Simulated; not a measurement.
# Molecular dynamics of C₂H₆N₂S

The input (input.yaml):

```yaml
crystal:
  periodic: [false, false, false]
  atoms:
    - { symbol: "N", position_ang: [-0.31782, 0.749373, -3.241283] }
    - { symbol: "N", position_ang: [-0.270283, 0.015496, -2.292816] }
    - { symbol: C, position_ang: [-1.292346, 0.022253, 0.766984] }
    - { symbol: S, position_ang: [0.087538, 1.087812, 0.217645] }
    - { symbol: C, position_ang: [1.424156, -0.13806, 0.445671] }
    - { symbol: H, position_ang: [-1.409332, -0.860508, 0.107247] }
    - { symbol: H, position_ang: [-2.223968, 0.615701, 0.724418] }
    - { symbol: H, position_ang: [-1.150021, -0.330377, 1.807785] }
    - { symbol: H, position_ang: [1.279677, -1.021057, -0.208276] }
    - { symbol: H, position_ang: [2.382317, 0.342793, 0.176134] }
    - { symbol: H, position_ang: [1.490082, -0.483526, 1.496492] }
basis:
  gaussian: { orbitals: STO-3G }
hamiltonian:
  xc: pbe
md:
  timestep: 0.5
  n_steps: 600
  ensemble: nvt_nose_hoover
  temperature: 300.0
  initial_velocities: maxwell_boltzmann
  seed: 781996
  nose_hoover: { tau: 100.0, chain_length: 3 }
scf:
  lower_state_search: "off"
```

Launched with:

```bash
$ dft run input.yaml --threads 1 --pin off --max-ram 2048MiB --backend cpu --events-out ev --progress --plain --runs-dir out
```

It starts from a relaxed structure.

Output, in part (step lines, the closing report, with atoms numbered from 0):

```
md step     0: t =     0.00 fs  T =   300.0 K  F+E_penalty+E_count = -15791.18220488 eV  E_kin = 0.349002 eV  conserved = -15790.83320288 eV  (13 SCF iters)
md step     1: t =     0.50 fs  T =   276.5 K  F+E_penalty+E_count = -15791.15443597 eV  E_kin = 0.321665 eV  conserved = -15790.83277078 eV  (21 SCF iters)
md step     2: t =     1.00 fs  T =   214.1 K  F+E_penalty+E_count = -15791.08005976 eV  E_kin = 0.249043 eV  conserved = -15790.83101842 eV  (21 SCF iters)
md step     3: t =     1.50 fs  T =   136.6 K  F+E_penalty+E_count = -15790.98743434 eV  E_kin = 0.158899 eV  conserved = -15790.82854029 eV  (21 SCF iters)
md step     4: t =     2.00 fs  T =    76.3 K  F+E_penalty+E_count = -15790.91535307 eV  E_kin = 0.088807 eV  conserved = -15790.82655717 eV  (14 SCF iters)
md step     5: t =     2.50 fs  T =    58.6 K  F+E_penalty+E_count = -15790.89435788 eV  E_kin = 0.068165 eV  conserved = -15790.82620996 eV  (14 SCF iters)
md step     6: t =     3.00 fs  T =    87.9 K  F+E_penalty+E_count = -15790.92989075 eV  E_kin = 0.102309 eV  conserved = -15790.82760932 eV  (14 SCF iters)
md step     7: t =     3.50 fs  T =   146.8 K  F+E_penalty+E_count = -15791.00056661 eV  E_kin = 0.170831 eV  conserved = -15790.82978513 eV  (21 SCF iters)
[... lines left out ...]
md step   597: t =   298.50 fs  T =   286.2 K  F+E_penalty+E_count = -15790.82024858 eV  E_kin = 0.332985 eV  conserved = -15790.82609428 eV  (21 SCF iters)
md step   598: t =   299.00 fs  T =   277.2 K  F+E_penalty+E_count = -15790.80904525 eV  E_kin = 0.322437 eV  conserved = -15790.82605364 eV  (21 SCF iters)
md step   599: t =   299.50 fs  T =   267.5 K  F+E_penalty+E_count = -15790.79694856 eV  E_kin = 0.311156 eV  conserved = -15790.82583428 eV  (21 SCF iters)
md step   600: t =   300.00 fs  T =   260.9 K  F+E_penalty+E_count = -15790.78827851 eV  E_kin = 0.303489 eV  conserved = -15790.82540987 eV  (21 SCF iters)
Total energy: -15790.78830120 eV, -580.3007666883 hartree
Atom 0 at    -0.337349     0.826545    -3.282314 Å, force    -0.120786     2.213499    -2.233903 eV/Å
Atom 1 at    -0.295923    -0.017844    -2.468467 Å, force     0.132820    -2.170198     2.293925 eV/Å
Atom 2 at    -1.307676     0.051645     0.862585 Å, force     2.410408    -1.889757     0.392339 eV/Å
Atom 3 at     0.101774     1.031110     0.199019 Å, force    -0.965581     0.555612    -0.171870 eV/Å
Atom 4 at     1.435232    -0.093822     0.575842 Å, force     2.517419    -0.159214     2.411107 eV/Å
Atom 5 at    -1.489979    -0.893684     0.267070 Å, force     0.185120     0.661247     0.596234 eV/Å
Atom 6 at    -2.163238     0.660986     0.807668 Å, force    -2.010628     1.339805    -0.105413 eV/Å
Atom 7 at    -1.099115    -0.193424     1.947144 Å, force    -0.347039    -0.060552    -0.858854 eV/Å
Atom 8 at     1.419936    -1.004173    -0.027648 Å, force    -0.178877    -0.671842    -0.336128 eV/Å
Atom 9 at     2.421519     0.446599     0.293915 Å, force    -1.434385    -0.777425     0.647124 eV/Å
Atom 10 at     1.505207    -0.436281     1.728834 Å, force    -0.188471     0.958824    -2.634561 eV/Å
Dipole moment:     0.012682    -0.142870     0.270015 e Å
```

The steps, from the saved trajectory:

```json
{"time (fs)": "0.0", "T (K)": "300", "potential energy less start (eV)": "0.000", "conserved less start (meV/atom)": "0.00"}
{"time (fs)": "10.0", "T (K)": "253", "potential energy less start (eV)": "0.056", "conserved less start (meV/atom)": "0.04"}
{"time (fs)": "20.0", "T (K)": "249", "potential energy less start (eV)": "0.063", "conserved less start (meV/atom)": "0.09"}
{"time (fs)": "30.0", "T (K)": "211", "potential energy less start (eV)": "0.113", "conserved less start (meV/atom)": "0.16"}
{"time (fs)": "40.0", "T (K)": "207", "potential energy less start (eV)": "0.125", "conserved less start (meV/atom)": "0.22"}
{"time (fs)": "50.0", "T (K)": "157", "potential energy less start (eV)": "0.193", "conserved less start (meV/atom)": "0.32"}
{"time (fs)": "60.0", "T (K)": "143", "potential energy less start (eV)": "0.221", "conserved less start (meV/atom)": "0.41"}
{"time (fs)": "70.0", "T (K)": "113", "potential energy less start (eV)": "0.269", "conserved less start (meV/atom)": "0.47"}
{"time (fs)": "80.0", "T (K)": "131", "potential energy less start (eV)": "0.264", "conserved less start (meV/atom)": "0.53"}
{"time (fs)": "90.0", "T (K)": "85", "potential energy less start (eV)": "0.336", "conserved less start (meV/atom)": "0.60"}
{"time (fs)": "100.0", "T (K)": "101", "potential energy less start (eV)": "0.335", "conserved less start (meV/atom)": "0.65"}
{"time (fs)": "110.0", "T (K)": "84", "potential energy less start (eV)": "0.371", "conserved less start (meV/atom)": "0.66"}
{"time (fs)": "120.0", "T (K)": "136", "potential energy less start (eV)": "0.329", "conserved less start (meV/atom)": "0.67"}
{"time (fs)": "130.0", "T (K)": "108", "potential energy less start (eV)": "0.377", "conserved less start (meV/atom)": "0.69"}
{"time (fs)": "140.0", "T (K)": "127", "potential energy less start (eV)": "0.370", "conserved less start (meV/atom)": "0.70"}
{"time (fs)": "150.0", "T (K)": "143", "potential energy less start (eV)": "0.364", "conserved less start (meV/atom)": "0.69"}
{"time (fs)": "160.0", "T (K)": "169", "potential energy less start (eV)": "0.346", "conserved less start (meV/atom)": "0.70"}
{"time (fs)": "170.0", "T (K)": "147", "potential energy less start (eV)": "0.383", "conserved less start (meV/atom)": "0.73"}
{"time (fs)": "180.0", "T (K)": "168", "potential energy less start (eV)": "0.369", "conserved less start (meV/atom)": "0.78"}
{"time (fs)": "190.0", "T (K)": "167", "potential energy less start (eV)": "0.380", "conserved less start (meV/atom)": "0.77"}
{"time (fs)": "200.0", "T (K)": "223", "potential energy less start (eV)": "0.325", "conserved less start (meV/atom)": "0.75"}
{"time (fs)": "210.0", "T (K)": "211", "potential energy less start (eV)": "0.348", "conserved less start (meV/atom)": "0.69"}
{"time (fs)": "220.0", "T (K)": "247", "potential energy less start (eV)": "0.315", "conserved less start (meV/atom)": "0.63"}
{"time (fs)": "230.0", "T (K)": "282", "potential energy less start (eV)": "0.283", "conserved less start (meV/atom)": "0.53"}
{"time (fs)": "240.0", "T (K)": "333", "potential energy less start (eV)": "0.235", "conserved less start (meV/atom)": "0.48"}
{"time (fs)": "250.0", "T (K)": "341", "potential energy less start (eV)": "0.236", "conserved less start (meV/atom)": "0.45"}
{"time (fs)": "260.0", "T (K)": "334", "potential energy less start (eV)": "0.257", "conserved less start (meV/atom)": "0.49"}
{"time (fs)": "270.0", "T (K)": "355", "potential energy less start (eV)": "0.244", "conserved less start (meV/atom)": "0.49"}
{"time (fs)": "280.0", "T (K)": "331", "potential energy less start (eV)": "0.286", "conserved less start (meV/atom)": "0.56"}
{"time (fs)": "290.0", "T (K)": "280", "potential energy less start (eV)": "0.358", "conserved less start (meV/atom)": "0.62"}
{"time (fs)": "300.0", "T (K)": "261", "potential energy less start (eV)": "0.394", "conserved less start (meV/atom)": "0.71"}
```

The run went to its last step. The conserved energy stayed within 0.89 meV per atom of its start (net change 0.71 meV per atom), so the integration is sound. The mean temperature of the second half is 14 % below the set value. A run of 0.3 ps of so small a system gives no equilibrium averages. Limits of this set-up: minimal basis.

The same pairs are bonded in the first frame and the last. Pairs count as bonded within 1.25 times the sum of covalent radii (0.12 Å more for H–H).

Last frame:

```xyz
11
Properties=species:S:1:pos:R:3
N -0.337 0.827 -3.282
N -0.296 -0.018 -2.469
C -1.308 0.052 0.863
S 0.102 1.031 0.199
C 1.435 -0.094 0.576
H -1.490 -0.894 0.267
H -2.163 0.661 0.808
H -1.099 -0.193 1.947
H 1.420 -1.004 -0.028
H 2.421 0.447 0.294
H 1.505 -0.436 1.729
```

Run time: 14 min on 1 thread of Arm Neoverse V1, on a shared host, peak memory 0.08 GiB.
